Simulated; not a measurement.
Fe2O3:
Space group R-3c, hexagonal axes (No. 167); a = b = 4.6981 Å, c = 13.1842 Å, α = β = 90.00°, γ = 120.00°

```json
[
 {"atom": "Fe", "site": "12c", "symmetry": "3.", "x": "0.0000", "y": "0.0000", "z": "0.1546"},
 {"atom": "O", "site": "18e", "symmetry": ".2", "x": "0.3140", "y": "0.3140", "z": "0.2500"}
]
```
(The calculation used a cell of 10 atoms; values per cell refer to that cell.)
The run is spin-polarised.

Relaxed at zero pressure with DFT-PBEsol with PAW potentials.

### Question
The volume is raised by 3 % and shape and atoms relax at that volume. What pressure results, and how do the axes share the change?

### Answer
-8.0 GPa; a 1.0 %, b 1.0 %, c 0.9 %; the energy rises by 6 meV/atom.

### Question
Give the new structure.

### Answer

Space group R-3c, hexagonal axes (No. 167); a = b = 4.746 Å, c = 13.305 Å, α = β = 90.00°, γ = 120.00°

```tsv
atom	site	symmetry	x	y	z
Fe	12c	3.	0.0000	0.0000	0.1546
O	18e	.2	0.3129	0.3129	0.2500
```

The phase is kept; no other phase was compared at this pressure.

The PBEsol relaxation kept the symmetry of its start. Spin order of the final state: ferromagnetic, chosen from 5 collinear starts compared on coarse meshes (ties went to the first, and starts can fall back to one state), not a proven ground state. Textbook magnetic order: antiferromagnetic. The volume lies 16 % below the measured one (room temperature; 300 K; as given in Stixrude, Lithgow-Bertelloni (2024), HeFESTo parameters 010123, as shipped in burnman 2.1.0). No Hubbard U is applied.

Potentials: the later of the program's two PAW sets.
